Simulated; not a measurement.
Born–Oppenheimer molecular dynamics of H3N + H3N (8 atoms, charge 0, multiplicity 1). It starts from a relaxed structure.

Theory: UKS B3LYP-D4/def2-SVP.

```json
{"ensemble": "NVT, Langevin thermostat", "time step": "1 fs", "steps asked": "150", "set temperature": "1500 K", "friction": "0.01 /fs", "seed": "778580"}
```

Frames 1 fs apart, positions in Å.

Velocities at 70.0 fs (Å/ps):

```
N 8.94 0.02 -13.58
H -8.55 -23.77 -18.78
H -4.79 -17.76 -19.29
H 14.70 28.51 -41.42
N 2.26 -9.58 5.64
H 29.18 37.55 32.42
H -48.50 49.39 32.35
H 17.97 15.37 -36.91
```

```xyz
8
Properties=species:S:1:pos:R:3 time_fs=70.0 energy_less_start_eV=0.560 T=1060
N -0.036 0.136 -1.874
H -0.391 -0.055 -2.819
H 0.207 1.171 -1.723
H 0.857 -0.432 -1.741
N 0.168 -0.246 1.409
H -0.490 0.601 1.696
H -0.358 -0.693 0.630
H -0.026 -1.005 2.232
8
Properties=species:S:1:pos:R:3 time_fs=71.0 energy_less_start_eV=0.383 T=1250
N -0.027 0.136 -1.887
H -0.396 -0.080 -2.838
H 0.201 1.142 -1.749
H 0.867 -0.397 -1.787
N 0.170 -0.257 1.416
H -0.456 0.632 1.724
H -0.404 -0.640 0.657
H -0.008 -0.974 2.190
8
Properties=species:S:1:pos:R:3 time_fs=72.0 energy_less_start_eV=0.364 T=1356
N -0.018 0.135 -1.898
H -0.395 -0.102 -2.850
H 0.197 1.102 -1.785
H 0.877 -0.358 -1.839
N 0.171 -0.268 1.425
H -0.405 0.643 1.749
H -0.448 -0.583 0.676
H 0.013 -0.925 2.146
8
Properties=species:S:1:pos:R:3 time_fs=73.0 energy_less_start_eV=0.574 T=1082
N -0.010 0.131 -1.909
H -0.389 -0.116 -2.851
H 0.197 1.075 -1.823
H 0.892 -0.326 -1.894
N 0.171 -0.275 1.434
H -0.337 0.629 1.770
H -0.487 -0.528 0.697
H 0.036 -0.885 2.115
8
Properties=species:S:1:pos:R:3 time_fs=74.0 energy_less_start_eV=0.506 T=1204
N -0.003 0.124 -1.922
H -0.376 -0.122 -2.843
H 0.197 1.076 -1.855
H 0.910 -0.303 -1.946
N 0.172 -0.278 1.442
H -0.260 0.588 1.788
H -0.519 -0.477 0.715
H 0.046 -0.882 2.128
8
Properties=species:S:1:pos:R:3 time_fs=75.0 energy_less_start_eV=0.346 T=1476
N 0.004 0.115 -1.936
H -0.359 -0.125 -2.833
H 0.194 1.100 -1.882
H 0.934 -0.287 -1.994
N 0.173 -0.279 1.448
H -0.183 0.540 1.813
H -0.553 -0.425 0.731
H 0.044 -0.921 2.194
8
Properties=species:S:1:pos:R:3 time_fs=76.0 energy_less_start_eV=0.541 T=1365
N 0.012 0.106 -1.948
H -0.347 -0.125 -2.834
H 0.192 1.132 -1.908
H 0.959 -0.270 -2.041
N 0.177 -0.280 1.453
H -0.113 0.519 1.856
H -0.584 -0.379 0.747
H 0.035 -0.974 2.273
8
Properties=species:S:1:pos:R:3 time_fs=77.0 energy_less_start_eV=0.662 T=1185
N 0.022 0.098 -1.959
H -0.350 -0.125 -2.848
H 0.188 1.161 -1.934
H 0.983 -0.255 -2.079
N 0.181 -0.283 1.460
H -0.053 0.538 1.922
H -0.604 -0.339 0.766
H 0.024 -1.016 2.331
8
Properties=species:S:1:pos:R:3 time_fs=78.0 energy_less_start_eV=0.702 T=1217
N 0.034 0.091 -1.969
H -0.367 -0.123 -2.876
H 0.180 1.177 -1.960
H 1.010 -0.241 -2.106
N 0.185 -0.289 1.469
H 0.002 0.586 2.002
H -0.616 -0.302 0.792
H 0.014 -1.038 2.358
8
Properties=species:S:1:pos:R:3 time_fs=79.0 energy_less_start_eV=0.758 T=1114
N 0.046 0.086 -1.979
H -0.391 -0.122 -2.911
H 0.169 1.177 -1.987
H 1.034 -0.228 -2.127
N 0.188 -0.298 1.480
H 0.061 0.631 2.075
H -0.619 -0.277 0.825
H 0.006 -1.034 2.353
8
Properties=species:S:1:pos:R:3 time_fs=80.0 energy_less_start_eV=0.725 T=1172
N 0.060 0.084 -1.992
H -0.413 -0.122 -2.938
H 0.159 1.159 -2.020
H 1.049 -0.216 -2.147
N 0.189 -0.307 1.492
H 0.119 0.654 2.135
H -0.615 -0.259 0.859
H 0.003 -1.005 2.316
8
Properties=species:S:1:pos:R:3 time_fs=81.0 energy_less_start_eV=0.681 T=1168
N 0.072 0.083 -2.005
H -0.428 -0.118 -2.945
H 0.151 1.122 -2.053
H 1.055 -0.200 -2.163
N 0.190 -0.316 1.508
H 0.175 0.656 2.172
H -0.607 -0.241 0.898
H -0.003 -0.961 2.260
```

Of the whole run (150 fs, mean temperature of the second half 1304 K): The mean temperature of the second half is 13 % below the set value. A run of 0.15 ps of so small a system gives no equilibrium averages.

Run time: 9 min on 1 CPU thread of a shared host.
